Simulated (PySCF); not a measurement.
Isomers of C4H2Cl2, mass 119.953 u with the commonest isotopes. Method: PBE0-D3(BJ)/def2-SVP geometry optimisation, gas phase in PySCF. One conformer each, none proved a minimum here; rigid rotors.

Question: Order these by rotational constant A, largest first.
A. `Cl/C=C1C=C/1Cl`
B. `ClC(Cl)=C1C=C1`
C. `C=C1C(Cl)=C1Cl`

Answer: A (4340 MHz), B (3033 MHz), C (2927 MHz).

Question: Order these by radius of gyration √(Σ m r²/M), smallest first.
A. `C1(C=C1)=C(Cl)Cl`
B. `C=C1C(Cl)=C1Cl`
C. `Cl/C=C1C=C/1Cl`

Answer: A (1.883 Å), B (2.031 Å), C (2.080 Å).

Question: Order these by rotational constant B, largest first.
A. `ClC(Cl)=C1C=C1`
B. `Cl/C=C1C=C/1Cl`
C. `C=C1C(Cl)=C1Cl`

Answer: A (1953 MHz), C (1570 MHz), B (1256 MHz).

```
        SMILES  point group  Ia (u·Å²)  Ib (u·Å²)  Ic (u·Å²)      κ  μa (D)  μb (D)  μc (D)
ClC(Cl)=C1C=C1          C2v     166.61     258.74     425.35  -0.17    3.99    0.00    0.01
C=C1C(Cl)=C1Cl          C2v     172.67     321.98     494.65  -0.42    0.00    0.93    0.00
Cl/C=C1C=C/1Cl           Cs     116.44     402.37     518.81  -0.83    2.43    2.05    0.00
```

Time and hardware: 3 timed runs behind this (PBE0-D3(BJ)/def2-SVP geometry optimisation; inputs of 8 atoms) took 34 to 48 s of wall time each, on one thread of Arm Neoverse V1 or Intel Xeon Platinum 8488C (where recorded). Some hosts were shared with other jobs, which can slow a run.
